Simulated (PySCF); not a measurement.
C2H6O, SMILES COC. Atoms are numbered in the order given.

```xyz
9

C      1.1601     0.0000    -0.1937
O      0.0000     0.0000     0.5882
C     -1.1601     0.0000    -0.1937
H      1.2140     0.8907    -0.8363
H      1.2140    -0.8907    -0.8363
H      2.0155     0.0000     0.4822
H     -1.2140     0.8907    -0.8363
H     -2.0155     0.0000     0.4822
H     -1.2140    -0.8907    -0.8363
```

Geometry optimised at PBE0-D3(BJ)/def2-TZVP.

Method: PBE/def2-TZVPD run with PySCF.

Mulliken values depend strongly on the basis, most of all with diffuse functions as here. ESP charges are fitted to the potential on shells at 1.4 to 2.0 van der Waals radii. Atomic charges (e):

```
atom  meta-Löwdin  Mulliken    IAO  ESP fit
----  -----------  --------  -----  -------
C1          -0.14     -0.50  -0.22    -0.23
O2          -0.34     -0.24  -0.37    -0.18
C3          -0.14     -0.50  -0.22    -0.23
H4           0.09      0.23   0.12     0.10
H5           0.09      0.23   0.12     0.10
H6           0.13      0.17   0.16     0.12
H7           0.09      0.23   0.12     0.10
H8           0.13      0.17   0.16     0.12
H9           0.09      0.23   0.12     0.10
```
